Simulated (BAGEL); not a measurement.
# B3LYP/6-31G(d) (density fitting with qzvpp-jkfit, spherical functions) run of BH2F (SMILES BF)

What is the energy change on altering one bond length of BH2F at B3LYP/6-31G* (density fitting with qzvpp-jkfit, spherical functions)? 

Program for the calculation: BAGEL 1.2.2.

3 further runs of the same task are left out: 2 that didn't finish, 1 set aside as unsound or not needed. Runs told in other sessions of the task aren't counted.

### Step 1. The molecule

BH2F: 4 atoms, total charge 0, spin state singlet. SMILES: `BF`. The shape is that of a PBE0-D4/def2-TZVP optimisation.

Bond lengths: B1–F2 1.317 Å, B1–H3 1.197 Å, B1–H4 1.198 Å. Angles: F2–B1–H3 117.8°, F2–B1–H4 117.8°, H3–B1–H4 124.4°.

### Step 2. The energy at B3LYP/6-31G(d) (density fitting with qzvpp-jkfit, spherical functions)

calc.json

```json
{ "bagel" : [

{
  "title" : "molecule",
  "basis" : "6-31gs.json",
  "df_basis" : "qzvpp-jkfit",
  "angstrom" : true,
  "geometry" : [
    { "atom" : "B", "xyz" : [      -0.027300,      -0.004000,      -0.030800 ] },
    { "atom" : "F", "xyz" : [       1.061200,      -0.296700,       0.649900 ] },
    { "atom" : "H", "xyz" : [      -1.012500,      -0.649100,       0.186200 ] },
    { "atom" : "H", "xyz" : [       0.034200,       0.889600,      -0.825600 ] }
  ]
},

{
  "title" : "ks",
  "xc_func" : "b3lyp"
},

{
  "title" : "print",
  "file" : "orbitals.molden",
  "orbitals" : true
}

]}
```

The basis set 6-31G* is read from a file made from the Basis Set Exchange's data (not shown).

On the command line:

```
$ BAGEL_NUM_THREADS=1 BAGEL calc.json > calc.out
```

What it wrote:

```text
* using 1 threads per process

  ===============================================================
  ===============================================================

  *** Geometry ***

  { "atom" : "B", "xyz" : [     -0.051590,     -0.007559,     -0.058204 ] },
  { "atom" : "F", "xyz" : [      2.005377,     -0.560682,      1.228133 ] },
  { "atom" : "H", "xyz" : [     -1.913348,     -1.226621,      0.351867 ] },
  { "atom" : "H", "xyz" : [      0.064629,      1.681100,     -1.560158 ] },

  Number of auxiliary basis functions:      188

  Since a DF basis is specified, we compute 2- and 3-index integrals:
    o Being stored without compression. Storage requirement is 0.002 GB

  Number of basis functions:       32
  Number of electrons      :       16

    * METHOD: MOLECULE                             0.06

  *** Kohn-Sham DFT ***

    * Removing 5065 points whose weight is below 1.00e-10
    * Grid points: 54559

  === Nuclear Repulsion ===
    27.1757584682

       - DIIS with orbital gradients will be used.

  === KS iteration (b3lyp / 6-31gs.json) ===
      0       -113.46610571          0.23933677           0.12
      1       -101.13677492          0.21581427           0.10
      2       -111.70763988          0.19815897           0.09
      3       -125.11269524          0.10262290           0.09
      4       -124.93126309          0.11115189           0.09
      5       -124.89268964          0.11288804           0.09
      6       -125.17330514          0.09792142           0.09
      7       -125.91121168          0.01144939           0.09
      8       -125.92439589          0.00284504           0.09
      9       -125.92514016          0.00027601           0.09
     10       -125.92514709          0.00004214           0.08
     11       -125.92514722          0.00000819           0.07
     12       -125.92514723          0.00000040           0.08
     13       -125.92514723          0.00000003           0.07
     14       -125.92514723          0.00000001           0.07
     15       -125.92514723          0.00000000           0.08
    * SCF iteration converged.

    * Permanent dipole moment:
           (    0.153919,    -0.041319,     0.096172) a.u.

    * METHOD: KS                                   1.68

    * METHOD: PRINT                                0.00

  ===============================================================
```

Run time: 2 s. Hardware: 1 thread of Intel Xeon Platinum 8259CL at 2.50GHz (Skylake/Cascade Lake), shared host; peak memory 0.11 GiB.

### Step 3. The distorted shape

dft.json

```json
{ "bagel": [

{
  "title": "molecule",
  "basis": "6-31gs.json",
  "df_basis": "qzvpp-jkfit",
  "angstrom": "true",
  "geometry": [
    { "atom": "B", "xyz": [       0.120516,       0.092789,      -0.063358 ] },
    { "atom": "F", "xyz": [       1.209016,      -0.199911,       0.617342 ] },
    { "atom": "H", "xyz": [      -1.012500,      -0.649100,       0.186200 ] },
    { "atom": "H", "xyz": [       0.182016,       0.986389,      -0.858158 ] }
  ]
},

{
  "title": "ks",
  "xc_func": "b3lyp"
},

{
  "title": "print",
  "file": "orbitals.molden",
  "orbitals": "true"
}

]}
```

The basis set 6-31G* is read from a file made from the Basis Set Exchange's data (not shown).

On the command line:

```
$ BAGEL_NUM_THREADS=1 BAGEL dft.json > dft.out
```

What it wrote:

```text
* using 1 threads per process

  ===============================================================
  ===============================================================

  *** Geometry ***

  { "atom" : "B", "xyz" : [      0.227742,      0.175346,     -0.119729 ] },
  { "atom" : "F", "xyz" : [      2.284709,     -0.377777,      1.166607 ] },
  { "atom" : "H", "xyz" : [     -1.913348,     -1.226621,      0.351867 ] },
  { "atom" : "H", "xyz" : [      0.343960,      1.864005,     -1.621684 ] },

  Number of auxiliary basis functions:      188

  Since a DF basis is specified, we compute 2- and 3-index integrals:
    o Being stored without compression. Storage requirement is 0.002 GB

  Number of basis functions:       32
  Number of electrons      :       16

    * METHOD: MOLECULE                             0.06

  *** Kohn-Sham DFT ***

    * Removing 4870 points whose weight is below 1.00e-10
    * Grid points: 54754

  === Nuclear Repulsion ===
    26.7230880417

       - DIIS with orbital gradients will be used.

  === KS iteration (b3lyp / 6-31gs.json) ===
      0       -113.39923191          0.23735624           0.13
      1       -101.68079925          0.21319120           0.10
      2       -111.85827336          0.19613068           0.10
      3       -125.06920557          0.10250876           0.10
      4       -124.99169597          0.10663392           0.11
      5       -125.00607511          0.10592361           0.10
      6       -125.40133228          0.08226431           0.10
      7       -125.90198955          0.01111511           0.10
      8       -125.91347883          0.00274725           0.14
      9       -125.91426802          0.00039412           0.07
     10       -125.91428213          0.00007214           0.07
     11       -125.91428246          0.00000814           0.07
     12       -125.91428247          0.00000150           0.08
     13       -125.91428247          0.00000019           0.10
     14       -125.91428247          0.00000007           0.10
     15       -125.91428247          0.00000001           0.10
    * SCF iteration converged.

    * Permanent dipole moment:
           (    0.062312,    -0.101426,     0.116463) a.u.

    * METHOD: KS                                   1.80

    * METHOD: PRINT                                0.01

  ===============================================================
```

It took 2.2 s on 1 thread of Intel Xeon Platinum 8259CL at 2.50GHz (Skylake/Cascade Lake), shared host; peak memory 0.14 GiB.

### Step 4. Outcome

At B3LYP/6-31G* (density fitting with qzvpp-jkfit, spherical functions):

```
                                                         quantity          value
                                        first shape: total energy  -125.92515 Eh
                                       first shape: dipole moment         0.47 D
                                         first shape: HOMO energy       -8.85 eV
                                         first shape: LUMO energy       -0.87 eV
                                       first shape: HOMO–LUMO gap        7.99 eV
                                    distorted shape: total energy  -125.91428 Eh
                                   distorted shape: dipole moment         0.42 D
                                     distorted shape: HOMO energy       -8.63 eV
                                     distorted shape: LUMO energy       -0.95 eV
                                   distorted shape: HOMO–LUMO gap        7.68 eV
energy change with the B1–H3 bond stretched from 1.197 to 1.377 Å       0.296 eV
```

With the B1–H3 bond stretched from 1.197 to 1.377 Å the energy rises by 0.30 eV (6.8 kcal/mol). The first shape isn't relaxed at this level, so the change isn't measured from a minimum.
